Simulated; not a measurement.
## Smallest direct gap on the k points sampled of rock-salt LiH at several levels of theory

No measured gap is used here.

```tsv
level (code)	value (eV)	cell (Å³/atom)
LDA	2.54	7.46
PBE	2.98	8.04
PBEsol	2.73	7.88
RPBE	3.19	8.51
r²SCAN	3.63	8.03
B3LYP (VWN-RPA form)	4.79	8.51
HSE06	3.96	7.92
PBE0	4.65	7.94
r²SCAN0	5.13	8.51
Hartree–Fock	10.90	8.51
G0W0@HSE06	5.58 ± 0.003	8.37
G0W0@PBE	4.98 ± 0.001	8.37
```

Computed values are for a static lattice.  A ± joins the spread of the basis extrapolation and the last step in k mesh; it doesn't cover other errors of the GW calculation. G0W0@HSE06: GW on a hybrid start was not checked against another program. Values are at the level's own relaxed cell; RPBE at a fixed cell, not relaxed at this level and not confirmed as the measured one; B3LYP (VWN-RPA form) at a fixed cell, not relaxed at this level and not confirmed as the measured one; r²SCAN0 at a fixed cell, not relaxed at this level and not confirmed as the measured one; Hartree–Fock at a fixed cell, not relaxed at this level and not confirmed as the measured one; G0W0@HSE06 at the measured cell; G0W0@PBE at the measured cell. Cutoffs and k meshes differ between the levels. The program's density-functional and Hartree–Fock values are scalar-relativistic unless marked +SOC, with PAW data made under PBE.

The program is a code for electronic structure.
